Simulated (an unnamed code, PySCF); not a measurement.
This PySCF input computes a PBE/def2-TZVPD energy:

```python
from pyscf import gto, scf, dft

mol = gto.M(
    atom='''
    C     0.00050689   -0.00132078    0.55496514
    F    -0.01645668    1.26857246   -0.12029224
    F     1.10642385   -0.61968926   -0.12581178
    F    -1.09030510   -0.64800268   -0.12387274
    ''',
    basis='def2-tzvpd',
    charge=-1,
    spin=0,
    verbose=4,
)

mf = dft.RKS(mol, xc='pbe').density_fit(auxbasis='def2-universal-jkfit')
mf.grids.level = 3
mf.conv_tol = 1e-9
mf.max_cycle = 100
mf.max_memory = 1500
mf.kernel()
if not mf.converged:
    mf = mf.newton()
    mf.kernel(mf.make_rdm1())
mf.analyze()
```

Q: Write an input for the same energy in the unnamed code and say what it gives.

A: 
Unnamed-code input:
```yaml
crystal:
  periodic: [false, false, false]
  atoms:
    - {symbol: C, position_ang: [0.00050689, -0.00132078, 0.55496514]}
    - {symbol: F, position_ang: [-0.01645668, 1.26857246, -0.12029224]}
    - {symbol: F, position_ang: [1.10642385, -0.61968926, -0.12581178]}
    - {symbol: F, position_ang: [-1.09030510, -0.64800268, -0.12387274]}
basis:
  gaussian:
    orbitals: def2-TZVPD
hamiltonian:
  xc: {name: PBE}
total_charge: -1
output: {forces: true}
```
It gives -337.45916 Eh, and PySCF -337.45926 Eh, a difference of 0.10 mEh, from the treatment of integrals and grids.

It need not be the lowest isomer of its formula. Whether it binds its extra electron was not tested at this geometry.
